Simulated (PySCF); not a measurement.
Here is a job for PySCF.
```python
from pyscf import gto, scf, dft

mol = gto.M(
    atom='''
C     0.000708    1.571299   -0.363228
S    -0.000991    0.130738    0.536576
C     0.000784   -1.561197   -0.442108
H     0.907034    1.716463   -0.964811
H    -0.903377    1.716504   -0.968163
H    -0.000609   -2.352947    0.300181
H    -0.891040   -1.616197   -1.061855
H     0.894894   -1.616237   -1.058548
''',
    basis='def2-sv(p)',
    charge=0,
    spin=3,
    verbose=4,
)

mf = dft.UKS(mol)
mf.xc = 'pbe'
mf.kernel()
```

Question: What does this run give for the dipole moment, HOMO energy?

Answer: 
- dipole moment: 0.97 D
- HOMO energy: -0.41 eV

These values belong to the quartet that `spin=3` sets, an excited state of the CH3SCH2 radical, whose ground state is a doublet. The HOMO is a spin-up level and lies above the lowest empty spin-down level.
